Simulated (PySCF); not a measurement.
The scaffold formyl-X carries different groups X. Gas-phase values, no solvent. One relaxed conformer stands for each flexible species; it need not be the lowest. Strings in code marks are SMILES.

Method: B3LYP-D3(BJ)/def2-TZVP in PySCF. B3LYP has the VWN-RPA correlation part, as in Gaussian. Delta-SCF ions had no search for a lower state. Excitations are Tamm–Dancoff values on a coarser integration grid. The basis has no diffuse functions, so Rydberg states are missing or too high.

```csv
species,S1–T1 gap (TDA) (eV),S1 excitation (TDA) (eV),S1 oscillator strength,vertical ionisation energy (Delta-SCF) (eV)
X = H,0.69,4.04,0.000,10.87
X = isopropyl (`C(C)(C=O)C` (C–C–C–O torsion 119°)),0.62,4.28,0.000,9.67
X = hydroxy (`OC=O` (O–C–O–H torsion 0°)),0.57,5.88,0.001,11.44
X = methoxy,0.57,5.87,0.002,11.00
X = amino,0.54,5.71,0.001,10.30
X = formyl (`O=CC=O` (O–C–C–O torsion 180°)),0.60,2.61,0.000,10.40
X = methylsulfinyl,0.55,3.37,0.008,9.27
X = germyl,0.69,3.40,0.002,9.45
X = carbamoyl (`NC(=O)C=O` (O–C–C–O torsion 180°)),0.56,3.21,0.000,9.95
X = cyclopropyl (`O=CC1CC1` (O–C–C–C torsion 147°)),0.60,4.44,0.000,9.68
X = methylamino (`CNC=O` (C–N–C–O torsion 0°)),0.53,5.78,0.002,9.98
X = propynyl (`CC#CC=O`),0.60,3.83,0.000,10.07
```
